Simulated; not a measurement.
Ideal-gas functions of `S=COC=S` at 600 K and 1 bar, from a frequency run at PBE0-D4/def2-TZVP.

Molar mass 106.17 g/mol, point group C2v (symmetry number 2), electronic degeneracy 1, moments of inertia 14.355, 466.105, 480.46 u Å². Harmonic wavenumbers (cm⁻¹, unscaled): 109, 173, 186, 402, 512, 900, 927, 1049, 1073, 1200, 1232, 1363, 1451, 3093, 3102.

Use S(trans) = R[1.5 ln M + 2.5 ln T − 1.1517]; rotational temperatures θ = 24.2544 K / I; S(rot) = R[ln(√π/σ · √(T³/θAθBθC)) + 1.5]; for each mode x = 1.438777 ν̃/T, S = R[x/(eˣ − 1) − ln(1 − e⁻ˣ)] and H = RT x/(eˣ − 1); 1 cm⁻¹ = 0.0119627 kJ/mol; R = 8.31446 J/(mol·K).

Q: By hand: the entropy, in J/(mol·K).

A: Translation 181.6. Rotation: θ = 1.6896, 0.052, 0.0505 K, giving 113.8. Vibration, mode by mode: 19.49, 15.69, 15.10, 8.93, 7.11, 3.36, 3.20, 2.54, 2.43, 1.91, 1.80, 1.40, 1.18, 0.04, 0.04, in all 84.2. Electronic 0.0. Sum 379.6 J/(mol·K).

Q: By hand: H − E and G − E in kJ/mol, counted from the electronic energy.

A: Zero-point energy ½ × 16772 × 0.0119627 = 100.3; thermal vibration 25.7; translation, rotation and pV give 4 RT = 20.0. H − E = 146.0 kJ/mol, and G − E = 146.0 − 600 × 379.6/1000 = -81.8 kJ/mol.

Vibration gives 22 % of the entropy, 19.5 J/(mol·K) of it from the mode under 150 cm⁻¹: soft modes count most, and the harmonic formula is weakest for them. The sum counts one conformer and one mirror image; others add a mixing term.

Wall-clock times of runs on this molecule (7 atoms): PBE0-D4/def2-TZVP relaxation, 29 s; PBE0-D4/def2-TZVP vibrational analysis, 2.4 min. They ran on 2 threads of AMD EPYC 7B13. The hosts were shared, and the program was a development build.
